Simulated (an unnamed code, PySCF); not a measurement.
Species: C$_{3}$H$_{5}$Cl$_{2}$, net charge 0, doublet state. It need not be the lowest isomer of its formula. SMILES: Cl[CH]CCCl
Geometry from a B3LYP-D3(BJ)/def2-TZVP (unnamed code) optimisation:
```
C
H 1 1.0920
H 1 1.0966 2 107.54
C 1 1.4820 2 108.74 3 118.83
H 4 1.0782 1 123.57 2 30.32
C 1 1.5286 2 109.14 3 -115.37
H 6 1.0869 1 111.20 2 -177.07
H 6 1.0873 7 109.63 1 123.18
Cl 4 1.7156 5 114.85 1 -161.33
Cl 6 1.8050 7 106.53 8 114.94
```
Charge 0, spin multiplicity 2.


Property: enthalpy of formation at 298 K (from the atomisation energy, B3LYP-D3(BJ)/def2-TZVP harmonic zero-point and thermal terms from PySCF, and the atoms' enthalpies of formation in the G2/97 table; no spin-orbit terms, and no core term in the frozen-core levels), in kcal/mol. Cores are frozen in the correlated levels unless marked. UHF or UKS for open shells. Spin-orbit coupling is left out. No relativistic terms. The coupled-cluster limit lacks core correlation, which all-electron functionals hold. CBS(X,Y): correlation extrapolated as X^-3; Hartree-Fock from the larger set. [CCSD(T)-MP2]/basis is that difference in the basis named.

```
level                      program  enthalpy of formation at 298 K (kcal/mol)
------------------  --------------  -----------------------------------------
PBE/def2-TZVPD             unnamed                                      -14.9
BLYP-D4/def2-TZVPD  unnamed + dftd4                                       10.6
```

Q: What does RI-MP2/CBS(cc-pV(T+d)Z,cc-pV(Q+d)Z)+[CCSD(T)-MP2]/cc-pV(T+d)Z (unnamed code) give?

A: 7.5 kcal/mol
